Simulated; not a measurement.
Job for the program: R-CCSD(T)/aug-cc-pV(D+d)Z on SO2 (SMILES O=S=O) with ghost functions, monomers drawn apart or pushed together. Files ending in .json are basis or fitting sets from the Basis Set Exchange.

Input:
```yaml
crystal:
  periodic: [false, false, false]
  atoms:
    - {symbol: O, position_ang: [1.09761530, 0.96675209, 0.72807596]}
    - {symbol: S, position_ang: [0.47023651, 0.35730536, -0.41449356]}
    - {symbol: O, position_ang: [-0.91787710, -0.00945617, -0.32984835]}
basis:
  gaussian:
    orbitals: aug-cc-pV_D+d_Z.json
    ghost_atoms:
      - {symbol: H, position_ang: [-0.55204993, -0.82832700, 3.81578629]}
      - {symbol: H, position_ang: [-0.35606011, -0.36886532, 3.26415902]}
magnetization: {spin_polarized: false}
correlation: {method: ccsd_t, electrons: outside_noble_gas}
scf: {lower_state_search: off}
```

The log:

```
WARN dft: RAYON_NUM_THREADS=2 ignored (pool sized by the plan → 2); use --threads N
Functional definition: HF
these checks for a lower state are left out or cut short: stability, starts, cluster_reference, orbital_swaps, neighbouring_geometries, increment
integrals: 0.11 GiB planned
915 factors; integrals over basis functions are off by at most 8.3e-4 eV
mean field: 0.19 GiB planned
mean field evaluation 1: about -14887.2550 eV, gradient 4.5e1 eV
mean field evaluation 2: about -14887.2559 eV, gradient 4.5e1 eV
mean field evaluation 4: about -14891.0255 eV, gradient 2.8e0 eV
mean field evaluation 8: about -14891.0528 eV, gradient 2.9e-4 eV
mean field -14891.05275561 eV, -547.2360952505 hartree, gradient 2.1e-6 eV, S^2 0.000000; 0 other end points of the search recorded, 0 dependent functions left out
7 core orbitals not correlated
reference -14891.05275561 eV, -547.2360952505 hartree; 9, 9 occupied and 80, 80 virtual orbitals, 915 factors
second order -15.12580681 eV of doubles, -0.00000000 eV of singles
coupled cluster: 0.33 GiB planned
cycle   1  -14.31045321 eV  change    8.2e-1 eV  update   1.4e-1
cycle   2  -14.89256516 eV  change   -5.8e-1 eV  update   5.4e-2
cycle   3  -15.04100855 eV  change   -1.5e-1 eV  update   2.2e-2
cycle   4  -15.02378936 eV  change    1.7e-2 eV  update   5.9e-3
cycle   5  -15.02290673 eV  change    8.8e-4 eV  update   2.5e-3
cycle   6  -15.02391685 eV  change   -1.0e-3 eV  update   7.0e-4
cycle   7  -15.02332702 eV  change    5.9e-4 eV  update   2.6e-4
cycle   8  -15.02319841 eV  change    1.3e-4 eV  update   7.6e-5
cycle   9  -15.02323107 eV  change   -3.3e-5 eV  update   2.9e-5
cycle  10  -15.02321817 eV  change    1.3e-5 eV  update   1.1e-5
perturbative correction -0.68787423 eV, -0.0252789115 hartree
Total energy: -14906.76384800 eV, -547.8134672466 hartree
Checks for a lower state left out: stability, starts, cluster_reference, orbital_swaps, neighbouring_geometries, increment
```

The run converged.

Cost: very roughly 7 core-seconds.
